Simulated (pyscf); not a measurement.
hydrogen fluoride (HF) + F atom (F•) → F atom (F•) + hydrogen fluoride (HF) (hydrogen abstraction; doublet surface; F–H broken, F–H formed). Structures and frequencies: ωB97X-D3(BJ)/def2-SVP in PySCF. Correlated levels are frozen-core, on RHF or UHF. ΔMP2 is the change of the MP2 total energy from the triple- to the quadruple-zeta basis. Energies in kcal/mol from the separated reactants.

| level | barrier | reaction energy |
|---|---|---|
| PBE/def2-TZVP | -8.1 | 0.0 |
| r²SCAN/def2-TZVP | -0.4 | 0.0 |
| PBE0-D3(BJ)/def2-TZVP | 6.2 | 0.0 |
| HF/def2-TZVP | 44.2 | 0.0 |
| CCSD/def2-TZVPP | 21.3 | 0.0 |
| CCSD(T)/def2-TZVPP | … | 0.0 |
| CCSD(T)/def2-TZVPP + ΔMP2(QZVPP) | … | 0.0 |

Problem. Complete the blanks.

Solution. 
- CCSD(T)/def2-TZVPP, barrier: 18.0
- CCSD(T)/def2-TZVPP + ΔMP2(QZVPP), barrier: 18.1

At PBE, r²SCAN this geometry lies under the reactants; that is no barrier but a single point on another level's saddle. Reactants and products are the same here, so it lies equally far under both sides. These single points don't show where such a level's own stationary points lie. The angle at the transferred H is 130°. The CCSD(T) − MP2 part came from the unnamed code, without density fitting, on the same reference. Left out: the spin-orbit lowering of F.
